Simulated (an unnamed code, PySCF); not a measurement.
Dimer: H2O (SMILES O) (first 3 atoms) with C2H2 (SMILES C#C); geometry from B3LYP-D3(BJ)/def2-TZVP, rigid monomers moved along the line of their centres of mass till O1···H6 is 3.01 Å.
(charge 0, multiplicity 1):
```tsv
atom	x (Å)	y (Å)	z (Å)
O	0.0845	-0.3113	-0.1099
H	0.9437	-0.1383	-0.5090
H	-0.5401	0.2448	-0.5874
C	-0.0868	-0.0735	3.9611
C	-0.1200	0.0720	5.1502
H	-0.0555	-0.1968	2.8991
H	-0.1506	0.1969	6.2048
```

Counterpoise-corrected where a basis set is named; no monomer relaxation.

Cores are frozen in the correlated methods. CBS(a, b) extrapolates the correlation energy as X⁻³ and adds the Hartree–Fock energy of set b.

The values were computed with the unnamed code with Gaussian orbitals; PySCF for the dispersion terms.

Question: Give the interaction energy at the level B3LYP-D3(BJ)/def2-TZVPPD.

Answer: -7 kJ/mol
